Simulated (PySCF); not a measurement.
Several orderings of computed values.

Species are written as SMILES; each is one conformer at its optimised geometry, gas phase, non-relativistic unless stated; the electronic structure was computed with PySCF and density fitting.

The conformers computed, where there is a choice (atom-mapped SMILES and torsion angles):
- `[CH3:1][C:2](=[S:3])[C@H:4]([Cl:5])[SiH2:6][CH2:7][CH2:8][SiH3:9]`: C1–C2–C4–Cl5 27°, C2–C4–Si6–C7 -62°, C4–Si6–C7–C8 173°, Si6–C7–C8–Si9 180°
- `[CH3:1][CH2:2][C@@H:3]1[C@H:4]([C:5]([F:6])([F:7])[F:8])[P@H:9]1=[O:10]`: C1–C2–C3–C4 -84°, C3–C4–C5–F6 -172°
- `[SH:1][SiH:2]([Cl:3])[Cl:4]`: H–S1–Si2–Cl3 161°
- `[F:1][Si@H:2]1[SiH2:3][CH2:4][N:5]1[CH:6]1[CH2:7][CH2:8]1`: C4–N5–C6–C7 -168°
- `[F:1][SiH2:2][N:3]([CH2:4][SiH3:5])[CH:6]1[CH:7]=[CH:8]1`: F1–Si2–N3–C4 -30°, Si2–N3–C4–Si5 -95°, Si2–N3–C6–C7 -3°
- `[CH3:1][CH:2]([CH3:3])/[C:4]([SiH3:5])=[CH:6]/[S:7][SiH2:8][Cl:9]`: C1–C2–C4–Si5 60°, C4–C6–S7–Si8 157°, C6–S7–Si8–Cl9 178°
- `[CH3:1][P@:2](=[O:3])([CH:4]1[CH2:5][CH2:6]1)[C:7]([F:8])([F:9])[F:10]`: C1–P2–C4–C5 165°, C1–P2–C7–F8 -179°
- `[CH:1]#[C:2][C:3]([CH3:4])([CH3:5])[OH:6]`: H–O6–C3–C2 57°
- `[F:1][c:2]1[cH:3][cH:4][cH:5][cH:6][c:7]1-[n:8]1[n:9][cH:10][n:11][c:12]1[F:13]`: C6–C7–N8–N9 38°
- `[CH3:1][CH2:2][P@:3]([CH3:4])(=[O:5])[C:6]([F:7])=[C:8]([F:9])[F:10]`: C1–C2–P3–C4 -54°, C2–P3–C6–F7 -115°
- `[CH3:1][O:2][CH2:3][P:4]([CH3:5])[C:6]([F:7])=[C:8]([F:9])[F:10]`: C1–O2–C3–P4 -178°, O2–C3–P4–C5 -55°, C3–P4–C6–F7 -136°

The conformers of `O=C1CCCC1` and `O=[P@@H]1CC[C@H](C(F)(F)F)C1` aren't listed.

**Question.** Rank by dipole moment, highest first (PBE0/pcSseg-1 at GFN2-xTB geometries).
A. `FC(F)(F)[C@@H]1[P@H]([C@@H]1CC)=O`
B. `CC(C)/C([SiH3])=C/S[SiH2]Cl`
C. `C1(N2[Si@H]([SiH2]C2)F)CC1`
D. `F[SiH2]N(C[SiH3])C1C=C1`
E. `CC(=S)[C@H](Cl)[SiH2]CC[SiH3]`
F. `S[SiH](Cl)Cl`
G. `Cc1nn(C)c2ccccc12`

**Answer.** A (3.01 D), B (2.54 D), D (2.30 D), C (2.02 D), E (1.70 D), F (1.46 D), G (1.27 D).

**Question.** By how much do the two ends of that ranking differ?

**Answer.** By 1.74 D, between `CC[C@@H]1[C@H](C(F)(F)F)[P@H]1=O` and `Cc1nn(C)c2ccccc12`.

**Question.** Rank by HOMO energy, lowest first (PBE0/pcSseg-1 at GFN2-xTB geometries).
A. `CC(C)/C([SiH3])=C/S[SiH2]Cl`
B. `F[SiH2]N(C[SiH3])C1C=C1`
C. `C[P@](=O)(C1CC1)C(F)(F)F`
D. `C1CCCC1=O`
E. `O=[P@@H]1CC[C@H](C(F)(F)F)C1`

**Answer.** C (-8.29 eV), E (-7.92 eV), D (-7.01 eV), A (-6.66 eV), B (-6.20 eV).

**Question.** Give the two extremes of that set in hartree.

**Answer.** `C[P@](=O)(C1CC1)C(F)(F)F`: -0.305 Eh; `F[SiH2]N(C[SiH3])C1C=C1`: -0.228 Eh.

**Question.** Rank by smallest rotational constant, lowest first (GFN2-xTB).
A. `CC[C@@H]1[C@H](C(F)(F)F)[P@H]1=O`
B. `C#CC(C)(C)O`
C. `CC(C)/C([SiH3])=C/S[SiH2]Cl`
D. `O=[S@@]1C=CC2C[C]1C2` [radical]
E. `Fc1ccccc1-n1ncnc1F`
F. `CC[P@](C)(=O)C(F)=C(F)F`

**Answer.** C (0.294 GHz), E (0.505 GHz), A (0.675 GHz), F (0.797 GHz), D (1.577 GHz), B (2.744 GHz).

**Question.** Rank by HOMO–LUMO gap, highest first (PBE0/pcSseg-1 at GFN2-xTB geometries).
A. `O=[P@@](C)(CC)C(F)=C(F)F`
B. `Cl[SiH](S)Cl`
C. `Cc1nn(C)c2ccccc12`
D. `FC(F)([C@H]1CC[P@H](C1)=O)F`
E. `C(F)(=C(F)F)P(C)COC`
F. `O=C1CCCC1`

**Answer.** D (8.40 eV), B (7.84 eV), A (7.33 eV), E (6.77 eV), F (6.56 eV), C (5.40 eV).

**Question.** By how much do the two ends of that ranking differ?

**Answer.** By 3.00 eV, between `O=[P@@H]1CC[C@H](C(F)(F)F)C1` and `Cc1nn(C)c2ccccc12`.

Run times: 15 timed runs behind this (inputs of 6 to 22 atoms) took 6.9 s to 3.1 min of wall time each (median 55 s), on one thread of various AMD EPYC, Arm Neoverse and Intel Xeon processors (where recorded). Some hosts were shared with other jobs, which can slow a run.
